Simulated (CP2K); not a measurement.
# C4H11P (tert-butylphosphine) at B3LYP/6-31G(d) (spherical functions)

Aim: the energy change on altering one bond length of C4H11P (tert-butylphosphine) at B3LYP/6-31G* (spherical functions), from 2 runs. 

Program for the calculation: CP2K 2026.2.

2 further runs of the same task are left out: 2 set aside as unsound or not needed.

## Step 1: Starting point

C4H11P: 16 atoms, total charge 0, spin state singlet. SMILES: `CC(C)(C)P`. Geometry: relaxed at PBE0-D4/def2-TZVP. This is one conformer, not always the lowest.

Bond lengths: C1–C2 1.523 Å, C2–C3 1.527 Å, C2–C4 1.527 Å, C2–P5 1.872 Å, C1–H6 1.092 Å, C1–H7 1.096 Å, C1–H8 1.092 Å, C3–H9 1.093 Å, C3–H10 1.093 Å, C3–H11 1.095 Å, C4–H12 1.093 Å, C4–H13 1.093 Å, C4–H14 1.095 Å, P5–H15 1.422 Å, P5–H16 1.422 Å. Some angles: C1–C2–C3 110.1°, C1–C2–C4 110.0°, C1–C2–P5 112.6°, C3–C2–C4 109.8°, C3–C2–P5 107.1°, C4–C2–P5 107.1°, C2–C1–H6 111.4°, C2–C1–H7 110.3°, C2–C1–H8 111.4°, C2–C3–H9 111.6°.

## Step 2: The energy at B3LYP/6-31G(d) (spherical functions)

Contents of run.inp:

```
&GLOBAL
 PROJECT_NAME run
 RUN_TYPE ENERGY
 PRINT_LEVEL MEDIUM
&END GLOBAL

&FORCE_EVAL
 METHOD QS
 &DFT
  BASIS_SET_FILE_NAME ./6_31gs.basis
  POTENTIAL_FILE_NAME POTENTIAL
  &QS
   METHOD GAPW
   EPS_DEFAULT 1.0E-10
  &END QS
  # plane-wave cutoff in Ry
  &MGRID
   CUTOFF 280
   REL_CUTOFF 50
   NGRIDS 4
  &END MGRID
  &POISSON
   PERIODIC NONE
   POISSON_SOLVER MULTIPOLE
  &END POISSON
  # self-consistent field
  &SCF
   SCF_GUESS ATOMIC
   EPS_SCF 1.0E-07
   MAX_SCF 100
   ADDED_MOS 3
   &DIAGONALIZATION
    ALGORITHM STANDARD
   &END DIAGONALIZATION
   &MIXING
    METHOD DIRECT_P_MIXING
    ALPHA 0.4
   &END MIXING
  &END SCF
  &XC
   &XC_FUNCTIONAL
    &HYB_GGA_XC_B3LYP
    &END HYB_GGA_XC_B3LYP
   &END XC_FUNCTIONAL
   # exact exchange
   &HF
    FRACTION 0.2
    &SCREENING
     EPS_SCHWARZ 1.0E-10
    &END SCREENING
    &MEMORY
     MAX_MEMORY 1050
    &END MEMORY
   &END HF
  &END XC
  &PRINT
   &MOMENTS
    PERIODIC F
    REFERENCE COM
    MAX_MOMENT 1
   &END MOMENTS
   &MO ON
    ENERGIES T
    OCCUPATION_NUMBERS T
    NDIGITS 6
    &EACH
     QS_SCF 0
    &END EACH
    ADD_LAST NUMERIC
   &END MO
   &LOWDIN ON
   &END LOWDIN
   &HIRSHFELD OFF
   &END HIRSHFELD
  &END PRINT
 &END DFT
 # atoms, cell and kinds
 &SUBSYS
  # box in angstrom
  &CELL
   ABC 11.1 10.8 10.8
   PERIODIC NONE
  &END CELL
  &COORD
   SCALED T
   C    0.43230856   0.56335463   0.41344676
   C    0.50237072   0.50662593   0.52054954
   C    0.63242207   0.55260926   0.51883750
   C    0.50023198   0.36559537   0.51111713
   P    0.43782387   0.54844722   0.67510972
   H    0.43226622   0.66438704   0.41844398
   H    0.47297432   0.53658611   0.32489028
   H    0.33869865   0.53211574   0.41304028
   H    0.68480586   0.51324074   0.59494120
   H    0.63688514   0.65348704   0.52607361
   H    0.67595450   0.52588241   0.43187917
   H    0.40809414   0.32982315   0.51259120
   H    0.54985180   0.32244722   0.58712917
   H    0.54185000   0.33600370   0.42409583
   H    0.42443649   0.67755278   0.65325972
   H    0.31519414   0.52284815   0.64692639
  &END COORD
  &KIND C
   BASIS_SET 6-31Gs
   POTENTIAL ALL
   LEBEDEV_GRID 194
   RADIAL_GRID 100
  &END KIND
  &KIND P
   BASIS_SET 6-31Gs
   POTENTIAL ALL
   LEBEDEV_GRID 194
   RADIAL_GRID 100
  &END KIND
  &KIND H
   BASIS_SET 6-31Gs
   POTENTIAL ALL
   LEBEDEV_GRID 194
   RADIAL_GRID 100
  &END KIND
 &END SUBSYS
&END FORCE_EVAL
```

On the command line:

```bash
$ OMP_NUM_THREADS=1 cp2k.psmp -i run.inp > run.out 2>&1
```

What it wrote:

```text
CP2K| version string:                                       CP2K version 2026.2
[...]
 GLOBAL| Method name                                                        CP2K
[...]
 GLOBAL| Run type                                                         ENERGY
[...]
 DFT| Spin restricted Kohn-Sham (RKS) calculation                            RKS
 DFT| Multiplicity                                                             1
[...]
 DFT| Charge                                                                   0
[...]
 FUNCTIONAL| HYB_GGA_XC_B3LYP:
[...]
 QS| Method:                                                                GAPW
[...]
 QS| Density cutoff [a.u.]:                                                140.0
[...]
 QS| Relative density cutoff [a.u.]:                                        25.0
[...]
                             - Atoms:                                         16
[...]
                             - Spherical basis functions:                     96
[...]
 Number of electrons:                                                         50
[...]
     1 P_Mix/Diag. 0.40E+00    8.1     0.44843488      -501.2115023022 -5.01E+02
[...]
    15 DIIS/Diag.  0.77E-07    2.5     0.00000004      -500.3899064387 -5.68E-13
  *** SCF run converged in    15 steps ***
[...]
  Overlap energy of the core charge distribution:               0.00000753140168
  Self energy of the core charge distribution:               -279.57393990544858
  Core Hamiltonian energy:                                   -217.15372026774074
  Hartree energy:                                              93.51056017223304
  Exchange-correlation energy:                                -14.77313090709792
  Hartree-Fock Exchange energy:                                -9.46517360911444
[...]
                     Mulliken Population Analysis
 #  Atom  Element  Kind  Atomic population                           Net charge
       1     C        1          6.426640                             -0.426640
       2     C        1          6.068696                             -0.068696
       3     C        1          6.445934                             -0.445934
       4     C        1          6.445963                             -0.445963
       5     P        2         14.937270                              0.062730
       6     H        3          0.855822                              0.144178
       7     H        3          0.858092                              0.141908
       8     H        3          0.855772                              0.144228
       9     H        3          0.844789                              0.155211
      10     H        3          0.854870                              0.145130
      11     H        3          0.853876                              0.146124
      12     H        3          0.854783                              0.145217
[...]
  Dipole moment [Debye]
    X=  0.3315569E-01 Y=  0.3341219E-01 Z= -0.1433886E+01  Total=      1.4346579
 ENERGY| Total FORCE_EVAL ( QS ) energy [hartree]           -500.389906438726541
[...]
```

Run time: 44 s. Hardware: 1 thread of Arm Neoverse V1, shared host; peak memory 0.82 GiB.

## Step 3: The distorted shape at the same level

Contents of run.inp:

```
&FORCE_EVAL
   METHOD QUICKSTEP
   &DFT
      BASIS_SET_FILE_NAME ./6_31gs.basis
      POTENTIAL_FILE_NAME POTENTIAL
      ! Quickstep
      &QS
         METHOD GAPW
         EPS_DEFAULT 1.0E-10
      &END
      ! real-space grids
      &MGRID
         CUTOFF 280
         REL_CUTOFF 50
         NGRIDS 4
      &END
      ! no periodic images
      &POISSON
         PERIODIC NONE
         POISSON_SOLVER MULTIPOLE
      &END
      ! self-consistent field
      &SCF
         SCF_GUESS ATOMIC
         EPS_SCF 1.0E-07
         MAX_SCF 100
         ADDED_MOS 3
         &DIAGONALIZATION
            ALGORITHM STANDARD
         &END
         &MIXING
            METHOD DIRECT_P_MIXING
            ALPHA 0.4
         &END
      &END
      ! functional
      &XC
         &XC_FUNCTIONAL
            &HYB_GGA_XC_B3LYP
            &END
         &END
         ! exact exchange
         &HF
            FRACTION 0.2
            &SCREENING
               EPS_SCHWARZ 1.0E-10
            &END
            &MEMORY
               MAX_MEMORY 1050
            &END
         &END
      &END
      &PRINT
         &MOMENTS
            PERIODIC F
            REFERENCE COM
            MAX_MOMENT 1
         &END
         &MO ON
            ENERGIES T
            OCCUPATION_NUMBERS T
            NDIGITS 6
            &EACH
               QS_SCF 0
            &END
            ADD_LAST NUMERIC
         &END
         &LOWDIN ON
         &END
         &HIRSHFELD OFF
         &END
         &MO_MOLDEN ON
            NDIGITS 8
         &END
      &END
   &END
   &SUBSYS
      &CELL
         ABC 11.7 10.8 10.8
         PERIODIC NONE
      &END
      &COORD
         C      0.089511     0.852216    -1.047588
         C      0.867201     0.239546     0.109122
         C      2.310771     0.736166     0.090632
         C      0.843461    -1.283584     0.007252
         P      0.150731     0.691216     1.778372
         H      0.089041     1.943366    -0.993618
         H      0.540901     0.563116    -2.003998
         H     -1.780850     0.244920    -1.055490
         H      2.892231     0.310986     0.912552
         H      2.360311     1.825646     0.168782
         H      2.793981     0.447516    -0.848518
         H     -0.179269    -1.669924     0.023172
         H      1.394241    -1.749584     0.828182
         H      1.305421    -1.603174    -0.932578
         H      0.002131     2.085556     1.542392
         H     -1.210459     0.414746     1.473992
      &END
      &TOPOLOGY
         &CENTER_COORDINATES
         &END
      &END
      &KIND C
         BASIS_SET 6-31Gs
         POTENTIAL ALL
         LEBEDEV_GRID 194
         RADIAL_GRID 100
      &END
      &KIND P
         BASIS_SET 6-31Gs
         POTENTIAL ALL
         LEBEDEV_GRID 194
         RADIAL_GRID 100
      &END
      &KIND H
         BASIS_SET 6-31Gs
         POTENTIAL ALL
         LEBEDEV_GRID 194
         RADIAL_GRID 100
      &END
   &END
&END
&GLOBAL
   PROJECT run
   RUN_TYPE ENERGY
   PRINT_LEVEL MEDIUM
&END
```

On the command line:

```bash
$ OMP_NUM_THREADS=1 cp2k.psmp run.inp > run.out
```

What it wrote:

```text
CP2K| version string:                                       CP2K version 2026.2
[...]
 GLOBAL| Method name                                                        CP2K
[...]
 GLOBAL| Run type                                                         ENERGY
[...]
 DFT| Spin restricted Kohn-Sham (RKS) calculation                            RKS
 DFT| Multiplicity                                                             1
[...]
 DFT| Charge                                                                   0
[...]
 FUNCTIONAL| HYB_GGA_XC_B3LYP:
[...]
 QS| Method:                                                                GAPW
[...]
 QS| Density cutoff [a.u.]:                                                140.0
[...]
 QS| Relative density cutoff [a.u.]:                                        25.0
[...]
                             - Atoms:                                         16
[...]
                             - Spherical basis functions:                     96
[...]
 Number of electrons:                                                         50
[...]
     1 P_Mix/Diag. 0.40E+00    8.1     0.44460691      -500.9794803323 -5.01E+02
[...]
    16 DIIS/Diag.  0.49E-07    2.5     0.00000002      -500.2671285768 -3.41E-13
  *** SCF run converged in    16 steps ***
[...]
  Overlap energy of the core charge distribution:               0.00000670830614
  Self energy of the core charge distribution:               -279.57393990544858
  Core Hamiltonian energy:                                   -217.51687531866642
  Hartree energy:                                              93.85641501450323
  Exchange-correlation energy:                                -14.64224467475830
  Hartree-Fock Exchange energy:                                -9.42469153740895
[...]
                     Mulliken Population Analysis
 #  Atom  Element  Kind  Atomic population                           Net charge
       1     C        1          6.265201                             -0.265201
       2     C        1          6.086674                             -0.086674
       3     C        1          6.455916                             -0.455916
       4     C        1          6.442982                             -0.442982
       5     P        2         14.931353                              0.068647
       6     H        3          0.845239                              0.154761
       7     H        3          0.846300                              0.153700
       8     H        3          1.072443                             -0.072443
       9     H        3          0.829437                              0.170563
      10     H        3          0.849025                              0.150975
      11     H        3          0.848668                              0.151332
      12     H        3          0.840757                              0.159243
[...]
  Dipole moment [Debye]
    X=  0.1204893E+01 Y=  0.2854358E+00 Z= -0.1157716E+01  Total=      1.6951541
 ENERGY| Total FORCE_EVAL ( QS ) energy [hartree]           -500.267128576765060
[...]
```

It took 47 s on 1 thread of Arm Neoverse V1, shared host; peak memory 0.82 GiB.

## Step 4: What came out

At B3LYP/6-31G* (spherical functions):

```
                                                         quantity          value
                                        first shape: total energy  -500.38991 Eh
                                       first shape: dipole moment         1.43 D
                                         first shape: HOMO energy       -6.65 eV
                                         first shape: LUMO energy        0.88 eV
                                       first shape: HOMO–LUMO gap        7.54 eV
                                    distorted shape: total energy  -500.26713 Eh
                                   distorted shape: dipole moment         1.70 D
                                     distorted shape: HOMO energy       -6.66 eV
                                     distorted shape: LUMO energy       -1.52 eV
                                   distorted shape: HOMO–LUMO gap        5.14 eV
energy change with the C1–H8 bond stretched from 1.092 to 1.966 Å       3.341 eV
```

What this shows: With the C1–H8 bond stretched from 1.092 to 1.966 Å the energy rises by 3.34 eV (77 kcal/mol). The first shape isn't relaxed at this level, so the change isn't measured from a minimum. A restricted reference can't describe the breaking bond well at this length.
